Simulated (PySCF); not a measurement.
Work out the structure from these simulated measurements.

Elements present: C, H and S. Monoisotopic mass: 74.0190 u.

| Quantity | Value |
| --- | --- |
| UV, first state | lowest singlet excitation: 4.54 eV (273 nm, f = 0.000) [TDDFT CAM-B3LYP/def2-SVPD] |
| Rotational structure | rotational constants A, B, C: 10.347, 6.670, 4.421 GHz [GFN2-xTB] |
| Triplet | lowest triplet excitation (Tamm–Dancoff): 4.08 eV [TDA CAM-B3LYP/def2-SVPD] |
| NMR, other nuclei | isotropic shieldings of nuclei other than C and H, by class: 516 (1 S) ppm [GIAO PBE0/pcSseg-1] |
| Polarisability | 54.0 au [CAM-B3LYP/def2-SVPD] |
| Dipole | 2.03 D [CAM-B3LYP/def2-SVPD] |
| UV, strongest line | among the 8 lowest singlet transitions: S4 at 6.61 eV (187 nm, f = 0.043) [TDDFT CAM-B3LYP/def2-SVPD] |
| 13C NMR | chemical shifts (computed TMS as zero) by class: 29.7 (2 C), 26.3 (1 C) ppm [GIAO PBE0/pcSseg-1] |
| 1H NMR | chemical shifts (computed TMS as zero) by class: 3.32 (4 H), 2.78 (2 H) ppm [GIAO PBE0/pcSseg-1] |

Gas-phase values; electronic properties from PySCF, density fitting. Levels stand in brackets. Geometry: GFN2-xTB; no solvent, vibrations or thermal averaging. NMR values are class means; diastereotopic atoms form classes of their own.

**Question.** Which formula fits the mass and the elements?

**Answer.** C3H6S (calculated 74.0190). No other formula that holds each of these elements comes within 0.0003 u with a fitting electron parity and a possible valence count.

**Question.** Propose a structure and show how it fits.

**Answer.** Numbering: `[CH2:1]1[CH2:2][S:3][CH2:4]1`. Its formula, C3H6S, gives 1 degree of unsaturation: 1 ring and 0 π bonds in the structure found. 3 carbons fall into 2 classes; from least to most shielded: ring sp3 carbon bound to sulfur [C2/C4] (29.7 ppm, 2 C), four-membered-ring carbon [C1] (26.3 ppm). Hydrogen classes from least to most shielded: 4 H on 2 like atoms (sp3 carbon bound to sulfur), C2/C4 (3.32 ppm, a mean of values up to 0.7 ppm apart in this geometry), 2 H on a four-membered-ring carbon, C1 (2.78 ppm, a mean of values up to 0.7 ppm apart in this geometry). The other shieldings belong to: 516 ppm, sulfide sulfur [S3]. The optimised geometry has point group Cs and is an asymmetric top. Structure: `C1CSC1` (thietane). Computed isomers that give other values at the same levels: `C=CSC` (13C chemical shifts (computed TMS as zero) by class: 143.8 (1 C), 109.2 (1 C), 17.1 (1 C) ppm); `CC(C)=S` (13C chemical shifts (computed TMS as zero) by class: 272.8 (1 C), 43.7 (2 C) ppm); `C[C@H]1CS1` (13C chemical shifts (computed TMS as zero) by class: 32.3 (1 C), 28.4 (1 C), 24.9 (1 C) ppm). The assignments are read from this structure; whether some other isomer fits the data as well wasn't checked.

Wall times with 10 atoms in the input: PBE0/pcSseg-1 NMR shielding (4 runs), 5.2 to 8.8 s each; TDDFT CAM-B3LYP/def2-SVPD, 9.6 s. They ran on one thread of Arm Neoverse V1 (where recorded). The times give a sense of scale, and aren't a controlled comparison. Some hosts were shared, so the times are rough.
